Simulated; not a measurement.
Input (RPA@PBE/cc-pVTZ):

Input:
```yaml
crystal:
  periodic: [false, false, false]
  atoms:
    - {symbol: C, position_ang: [0.00724967, -0.72295051, 0.71906962]}
    - {symbol: C, position_ang: [0.04562440, 0.68254748, 0.81501059]}
    - {symbol: C, position_ang: [-0.04432848, -0.81177839, -0.68647340]}
    - {symbol: C, position_ang: [-0.00734761, 0.73271783, -0.72878450]}
    - {symbol: H, position_ang: [0.01502855, -1.49867503, 1.49062995]}
    - {symbol: H, position_ang: [-0.51892031, 1.32167605, 1.50036933]}
    - {symbol: H, position_ang: [0.52058812, -1.48799353, -1.33494466]}
    - {symbol: H, position_ang: [0.87841978, 1.16576513, -1.21872836]}
    - {symbol: H, position_ang: [-0.90230394, 1.21600897, -1.15026007]}
basis:
  gaussian:
    orbitals: cc-pVTZ
hamiltonian:
  xc: pbe
total_charge: -1
magnetization: {spin_polarized: false}
correlation: {method: rpa, electrons: outside_noble_gas}
```

Output:

```
Functional definition: PBE
integrals: 0.29 GiB planned
1083 factors; integrals over basis functions are off by at most 1.1e-3 eV
mean field: 1.00 GiB planned
mean field evaluation 1: about -4216.1065 eV, gradient 4.7e1 eV
mean field evaluation 2: about -4216.0932 eV, gradient 4.7e1 eV
mean field evaluation 4: about -4222.0096 eV, gradient 6.8e0 eV
mean field evaluation 8: about -4222.1136 eV, gradient 2.5e-1 eV
mean field evaluation 16: about -4222.1137 eV, gradient 1.0e-5 eV
mean field -4222.11371081 eV, -155.1598170208 hartree, gradient 1.1e-6 eV, S^2 0.000000; 0 other end points of the search recorded, 0 dependent functions left out
4 core orbitals not correlated
reference -4196.89219139 eV, -154.2329432780 hartree; 11, 11 occupied and 175, 175 virtual orbitals, 1083 factors
Total energy: -4227.05046026 eV, -155.3412392170 hartree
```
